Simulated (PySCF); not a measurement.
Isomers of C5H4S, mass 96.003 u with the commonest isotopes. Method: PBE0-D3(BJ)/def2-SVP geometry optimisation, gas phase (PySCF). One conformer each, none proved a minimum here; rigid rotors.

Question: Order these by radius of gyration √(Σ m r²/M), smallest first.
A. `[CH:1]#[C:2][C:3](=[S:4])[CH:5]=[CH2:6]` with C2–C3–C5–C6 0°
B. cyclopentadienethione, `S=C1C=CC=C1`
C. `C#CC(C)=C=S`
D. `[CH:1]#[C:2]/[CH:3]=[CH:4]/[CH:5]=[S:6]` with C3–C4–C5–S6 180°

Answer: B (1.727 Å), A (1.852 Å), C (2.023 Å), D (2.368 Å).

Question: Order these by dipole moment, smallest first.
A. `[CH:1]#[C:2]/[CH:3]=[CH:4]/[CH:5]=[S:6]` with C3–C4–C5–S6 180°
B. `C#CC(C)=C=S`
C. cyclopentadienethione (`S=C1C=CC=C1`)

Answer: B (0.97 D), C (2.19 D), A (2.93 D).

Question: Order these by rotational constant A, largest first.
A. `C#CC(C)=C=S`
B. cyclopentadienethione, `S=C1C=CC=C1`
C. `[CH:1]#[C:2]/[CH:3]=[CH:4]/[CH:5]=[S:6]` with C3–C4–C5–S6 180°
D. `[CH:1]#[C:2][C:3](=[S:4])[CH:5]=[CH2:6]` with C2–C3–C5–C6 0°

Answer: C (25230 MHz), B (8350 MHz), A (5124 MHz), D (3619 MHz).

```csv
SMILES,point group,Ia (u·Å²),Ib (u·Å²),Ic (u·Å²),κ,μa (D),μb (D),μc (D)
S=C1C=CC=C1,C2v,60.52,225.92,286.44,-0.86,2.19,0.00,0.00
C#CC(C)=C=S,Cs,98.63,295.68,391.10,-0.78,0.43,0.87,0.00
C#C/C=C/C=S,Cs,20.03,518.46,538.49,-1.00,2.83,0.75,0.00
C#CC(=S)C=C,Cs,139.64,189.72,329.36,0.08,2.86,0.08,0.00
```

Time and hardware: 4 timed runs behind this (PBE0-D3(BJ)/def2-SVP geometry optimisation; inputs of 10 atoms) took 20 to 70 s of wall time each, on one thread (processor not recorded).
